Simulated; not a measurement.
**Relaxing Sc₃B**

Level of theory: DFT PBE, scalar-relativistic, plane waves, PAW. Cutoff 420 eV, Γ-centred k mesh, Gaussian smearing, no spin polarisation in the final step.

The start puts Sc₃B on the A15 structure type (Pm-3n, No. 223), with B in place of Si, Sc in place of Cr, at a guessed volume.

```
Sc B
1.0
     5.11060    0.00000    0.00000
     0.00000    5.11060    0.00000
     0.00000    0.00000    5.11060
Sc B
6 2
Direct
  0.00000 0.50000 0.25000
  0.00000 0.50000 0.75000
  0.25000 0.00000 0.50000
  0.75000 0.00000 0.50000
  0.50000 0.75000 0.00000
  0.50000 0.25000 0.00000
  0.00000 0.00000 0.00000
  0.50000 0.50000 0.50000
```

Cell and atoms relax at zero pressure; the relaxation can't lower the symmetry of the start. After a coarse first stage the cell is made exact in the group found at 0.06 Å.

Energies over the elements count from the elements' standard structures at the same level, with no empirical corrections.

Q: Describe the relaxed structure.

A: It keeps Pm-3n (No. 223). The result has the A15 structure. Conventional cell: a = 5.202 Å. Sc has 2 Sc at 2.60 Å, 4 B at 2.91 Å and 8 Sc at 3.19 Å; B is coordinated by 12 Sc at 2.91 Å.

```xyz
8
Lattice="5.2018 0.0000 0.0000 0.0000 5.2018 0.0000 0.0000 0.0000 5.2018" Properties=species:S:1:pos:R:3 pbc="T T T"
Sc    0.0000    2.6009    1.3005
Sc    0.0000    2.6009    3.9014
Sc    1.3005    0.0000    2.6009
Sc    3.9014    0.0000    2.6009
Sc    2.6009    3.9014    0.0000
Sc    2.6009    1.3005    0.0000
B     0.0000    0.0000    0.0000
B     2.6009    2.6009    2.6009
```

Q: What are its volume, energy, density and gap?

A: The volume per atom is 17.59 Å³, the density is 3.44 g/cm³ and the energy over the elements is 0.29 eV/atom. The gap on the 8×8×8 mesh is 0 eV (a metal).

The final run used a 8×8×8 mesh on its 8-atom cell and 0.10 eV smearing. The k mesh leaves about 4 meV/atom of noise in metals. A structure relaxed within its symmetry needn't be a true minimum. The steps took roughly 80 core-seconds in all.

Cost: 3 runs of about 1.4 core-minutes in all, on Arm Neoverse V1 (shared hosts).